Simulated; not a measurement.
System: C4H3S (charge -1, singlet). SMILES: c1cc[c-]s1
Geometry: optimised at B3LYP-D3(BJ)/def2-TZVP.

Computed values are from the program. Conventions: valence correlation only, UHF/UKS for unpaired electrons, spin-orbit terms neglected. Non-relativistic.

Q: What is the T1 diagnostic at CCSD/cc-pV(T+d)Z?

A: 0.017.

Q: What is the highest harmonic wavenumber at B3LYP-D3(BJ)/def2-TZVP?

A: 3184 cm⁻¹.

Q: What is the entropy, 298 K, 1 atm at B3LYP-D3(BJ)/def2-TZVP?

A: 67.8 cal/(mol K), RRHO.

Q: What is the zero-point energy at B3LYP-D3(BJ)/def2-TZVP, harmonic?

A: 32.9 kcal/mol.
